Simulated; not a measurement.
System: N$_{2}$O, charge 0, singlet. N2O (nitrous oxide, SMILES [N+](#N)[O-]).
B3LYP-D3(BJ)/def2-TZVP minimum from the program:
```
N
N 1 1.1210
O 1 1.1826 2 180.00
```
Charge 0, spin multiplicity 1.

Total energies in hartree. Open shells are spin-unrestricted; no spin-orbit coupling. Cores are frozen in correlated methods. No relativity.

| species | HF/cc-pVTZ | CCSD(T)/cc-pVTZ | HF/cc-pVQZ | CCSD(T)/cc-pVQZ | CCSDT(Q)/cc-pVTZ |
|---|---|---|---|---|---|
| 1: N2O (nitrous oxide, SMILES [N+]([O-])#N) | -183.75101 | -184.40680 | -183.76445 | -184.46145 | -184.40945 |
| 2: N (quartet) | -54.40069 | -54.51471 | -54.40372 | -54.52482 | -54.51507 |
| 3: O (triplet) | -74.81176 | -74.97396 | -74.81729 | -74.99357 | -74.97430 |

### Question
Work out the enthalpy of formation at 298 K (by atomisation, with harmonic B3LYP-D3(BJ) thermal terms and the atoms' measured values of the G2/97 table; no spin-orbit terms) in kcal/mol: take Hartree-Fock from cc-pVQZ, extrapolate the CCSD(T) correlation energy as X^-3 (X = 3, 4), and add CCSDT(Q) - CCSD(T) in cc-pVTZ. The further terms named in the bracket sum to +0.46251 hartree. 1 hartree = 627.51 kcal/mol.

### Answer

Species 1: correlation (64·(-0.69700) - 27·(-0.65579))/37 = -0.72707; step -0.00265; E1 = -183.76445 + (-0.72707) + (-0.00265) = -184.49417
Species 2: correlation (64·(-0.12110) - 27·(-0.11402))/37 = -0.12627; step -0.00036; E2 = -54.40372 + (-0.12627) + (-0.00036) = -54.53035
Species 3: correlation (64·(-0.17628) - 27·(-0.16220))/37 = -0.18655; step -0.00034; E3 = -74.81729 + (-0.18655) + (-0.00034) = -75.00418
+1·E1 -2·E2 -1·E3 +0.46251 = 0.03322 hartree = 20.8 kcal/mol. Measured: 19.7 kcal/mol, 82.6 kJ/mol (Active Thermochemical Tables 1.112 (ions: stationary electron), as tabulated in the package chemicals); atomic spin-orbit terms, which the calculations lack, would raise the computed values. The composite differs from it by +1.1 kcal/mol; core, relativistic and spin-orbit terms are not in it.
